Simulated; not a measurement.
Input for the program: R-CCSD(T)/aug-cc-pVDZ on C3H8 (SMILES CCC) with ghost functions, monomers drawn apart or pushed together.

Input:
```yaml
crystal:
  periodic: [false, false, false]
  atoms:
    - {symbol: C, position_ang: [0.42025473, -1.27554167, 3.50969565]}
    - {symbol: C, position_ang: [0.48959226, 0.24344565, 3.64149481]}
    - {symbol: C, position_ang: [-0.88832537, 0.89970159, 3.63014141]}
    - {symbol: H, position_ang: [1.41505213, -1.72526938, 3.51643864]}
    - {symbol: H, position_ang: [-0.14977960, -1.71464410, 4.33232464]}
    - {symbol: H, position_ang: [-0.07052305, -1.56511133, 2.57763069]}
    - {symbol: H, position_ang: [1.09348455, 0.65193068, 2.82639023]}
    - {symbol: H, position_ang: [1.01045968, 0.50548611, 4.56728898]}
    - {symbol: H, position_ang: [-0.81716058, 1.98517840, 3.72288114]}
    - {symbol: H, position_ang: [-1.41911227, 0.67829787, 2.70133689]}
    - {symbol: H, position_ang: [-1.50335594, 0.53406420, 4.45629067]}
basis:
  gaussian:
    orbitals: aug-cc-pVDZ
    ghost_atoms:
      - {symbol: C, position_ang: [0.01762363, 0.15924781, 0.17468270]}
      - {symbol: H, position_ang: [0.11246673, 0.26709414, -0.90488551]}
      - {symbol: H, position_ang: [-0.89601535, -0.38639794, 0.40612942]}
      - {symbol: H, position_ang: [0.87463858, -0.38907786, 0.56258783]}
      - {symbol: H, position_ang: [-0.02230556, 1.14428219, 0.63701222]}
magnetization: {spin_polarized: false}
correlation: {method: ccsd_t, electrons: outside_noble_gas}
scf: {lower_state_search: off}
```

The head of its log:

```
WARN dft: RAYON_NUM_THREADS=1 ignored (pool sized by the plan → 1); use --threads N
Functional definition: HF
these checks for a lower state are left out or cut short: stability, starts, cluster_reference, orbital_swaps, neighbouring_geometries, increment
integrals: 0.94 GiB planned
1841 factors; integrals over basis functions are off by at most 1.0e-3 eV
mean field: 0.60 GiB planned
mean field evaluation 1: about -3214.9385 eV, gradient 3.6e1 eV
mean field evaluation 2: about -3214.9386 eV, gradient 3.6e1 eV
mean field evaluation 4: about -3218.4307 eV, gradient 3.0e0 eV
mean field evaluation 8: about -3218.4686 eV, gradient 7.2e-5 eV
mean field -3218.46863515 eV, -118.2765407852 hartree, gradient 1.2e-6 eV, S^2 0.000000; 0 other end points of the search recorded, 0 dependent functions left out
3 core orbitals not correlated
reference -3218.46863515 eV, -118.2765407852 hartree; 10, 10 occupied and 187, 187 virtual orbitals, 1841 factors
```

Problem. What total energy does the run end on?

Solution. -118.8035 hartree (reference determinant -118.2765, T1 diagnostic 0.008).
